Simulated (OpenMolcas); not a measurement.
# triplet [NO2]−, step by step

We compute a single-point energy (UHF/STO-3G), then a single-point energy (CASSCF(2,2)/STO-3G), then a single-point energy (CASPT2(2,2)/STO-3G), then a single-point energy (SC-NEVPT2(2,2)/STO-3G), then a single-point energy (MRCI(2,2)/STO-3G) of triplet [NO2]−. 

Program for the calculation: OpenMolcas 26.06.

2 further runs of the same task are left out: 1 for a known fault of the program, 1 set aside as unsound or not needed.

## 1. The structure to begin with

[NO2]− has 3 atoms, charge -1, and is taken as a triplet. As SMILES of the parent species, `O=N[O-]`. Geometry: relaxed at GFN2-xTB. That shape belongs to the parent species and isn't relaxed for this state.

Bond lengths: O1–N2 1.272 Å, N2–O3 1.272 Å. Angles: O1–N2–O3 117.3°.

## 2. The energy at UHF/STO-3G (run 1)

The input, geom.xyz:

```xyz
3

O      0.332300     1.015250     0.295330
N      0.330220    -0.248730     0.154080
O     -0.662520    -0.766520    -0.449410
```

The input, step1.input:

```
&GATEWAY
BasLib=$CurrDir
Coord=geom.xyz
Basis=STO-3G
Group=NoSym
&SEWARD
&SCF
UHF
Charge=-1
Spin=3
Scramble=0.25
PrOrbitals=1 1
```

The basis set STO-3G is read from a file made from the Basis Set Exchange's data (not shown).

Run with:

```sh
$ export MOLCAS_MEM=1860
$ pymolcas step1.input > step1.log
```

Standard output, cut to the lines that bear on the results:

```text
--- Start Module: gateway ---
[...]
--- Stop Module: gateway /rc=_RC_ALL_IS_WELL_ ---
--- Start Module: seward ---
[...]
      Basis functions           15
--- Stop Module: seward /rc=_RC_ALL_IS_WELL_ ---
--- Start Module: scf ---
[...]
       Convergence after  34 Iterations
[...]
::    Total SCF energy                               -201.1346293771
[...]
      Total spin, S                                     1.0030577308
[...]
      Total electronic charge=   24.000000
      Total            charge=   -1.000000
[...]
      Dipole Moment (debye):
      Origin of the operator (angstrom)=   -0.0143    0.0108   -0.0067
                   X= -1.2355E-01               Y=  8.0982E-01               Z=  2.5835E-02           Total=  8.1960E-01
      Center of Charge (angstrom)
[...]
--- Stop Module: scf /rc=_RC_ALL_IS_WELL_ ---
[...]
```

It took 1.8 s on 1 thread of Arm Neoverse V2, shared host; peak memory 0.37 GiB.

## 3. The energy at CASSCF(2,2)/STO-3G (run 2)

geom.xyz is that of step 2.

The input, step2.inp:

```
&GATEWAY
BasLib=$CurrDir
Coord=geom.xyz
Basis=STO-3G
Group=NoSym
&SEWARD
&RASSCF
FileOrb=$CurrDir/step1.UnaOrb
Spin=3
Nactel=2 0 0
Inactive=11
Ras2=2
OrbListing=Nothing
OrbAppear=Compact
```

The basis set STO-3G is read from a file made from the Basis Set Exchange's data (not shown).

Run with:

```sh
$ export MOLCAS_MEM=1860
$ pymolcas step2.inp > step2.log
```

Standard output, cut to the lines that bear on the results:

```text
--- Start Module: gateway ---
[...]
--- Stop Module: gateway /rc=_RC_ALL_IS_WELL_ ---
--- Start Module: seward ---
[...]
      Basis functions           15
--- Stop Module: seward /rc=_RC_ALL_IS_WELL_ ---
--- Start Module: rasscf ---
[...]
      Number of active orbitals                  2
[...]
      Spin quantum number                      1.0
[...]
      Active orbitals                            2
[...]
      Number of CSFs                             1
[...]
      Number of root(s) required                 1
[...]
      Convergence after 29 iterations
[...]
      printout of CI-coefficients larger than  0.05 for root  1
      energy=    -201.133034
      conf/sym  11     Coeff  Weight
             1  uu   1.00000 1.00000
      Natural orbitals and occupation numbers for root  1
      sym 1:   1.000000   1.000000
      ************************************************************************************************************************
      *                                                    Final results                                                     *
[...]
::    RASSCF root number  1 Total energy:   -201.13303439
[...]
      Total electronic charge=   24.000000
      Total            charge=   -1.000000
[...]
      Dipole Moment (debye):
      Origin of the operator (angstrom)=   -0.0143    0.0108   -0.0067
                   X=  2.2364E-01               Y=  1.1788E+00               Z=  2.5370E-01           Total=  1.2263E+00
      Center of Charge (angstrom)
[...]
--- Stop Module: rasscf /rc=_RC_ALL_IS_WELL_ ---
[...]
```

It took 1.7 s on 1 thread of Arm Neoverse V2, shared host; peak memory 0.37 GiB.

## 4. The energy at CASPT2(2,2)/STO-3G (run 3)

geom.xyz is that of step 3.

The input, step3.inp:

```
&GATEWAY
BasLib = $CurrDir
Coord = geom.xyz
Basis = STO-3G
Group = NoSym
&SEWARD
&RASSCF
FileOrb = $CurrDir/step2.RasOrb
Spin = 3
Nactel = 2 0 0
Inactive = 11
Ras2 = 2
OrbListing = Nothing
OrbAppear = Compact
&CASPT2
Imaginary = 0.1
Frozen = 3
```

The basis set STO-3G is read from a file made from the Basis Set Exchange's data (not shown).

Run with:

```sh
$ export MOLCAS_MEM=1860
$ pymolcas step3.inp > step3.log
```

Standard output, cut to the lines that bear on the results:

```text
--- Start Module: gateway ---
[...]
--- Stop Module: gateway /rc=_RC_ALL_IS_WELL_ ---
[...]
      Basis functions           15
[...]
--- Start Module: rasscf ---
[...]
      Number of active orbitals                  2
[...]
      Spin quantum number                      1.0
[...]
      Active orbitals                            2
[...]
      Number of CSFs                             1
[...]
      Number of root(s) required                 1
[...]
      Convergence after  4 iterations
[...]
      printout of CI-coefficients larger than  0.05 for root  1
      energy=    -201.133034
      conf/sym  11     Coeff  Weight
             1  uu   1.00000 1.00000
      Natural orbitals and occupation numbers for root  1
      sym 1:   1.000000   1.000000
      ************************************************************************************************************************
      *                                                    Final results                                                     *
[...]
::    RASSCF root number  1 Total energy:   -201.13303439
[...]
      Total electronic charge=   24.000000
      Total            charge=   -1.000000
[...]
      Dipole Moment (debye):
      Origin of the operator (angstrom)=   -0.0143    0.0108   -0.0067
                   X=  2.2366E-01               Y=  1.1787E+00               Z=  2.5371E-01           Total=  1.2263E+00
      Center of Charge (angstrom)
[...]
--- Stop Module: rasscf /rc=_RC_ALL_IS_WELL_ ---
--- Start Module: caspt2 ---
[...]
 ###    WARNING: User changed nr of frozen orbitals.                         ###
 ###############################################################################
[...]
      E2 (Variational):          -0.0898030768
      Total energy:            -201.2228374651
[...]
      Reference weight:           0.96029
[...]
::    CASPT2 Root  1     Total energy:   -201.22283747
[...]
--- Stop Module: caspt2 /rc=_RC_ALL_IS_WELL_ ---
[...]
```

Run time: 1.4 s. Hardware: 1 thread of Arm Neoverse V2, shared host; peak memory 0.37 GiB.

(Continued in part 2 of 2.)
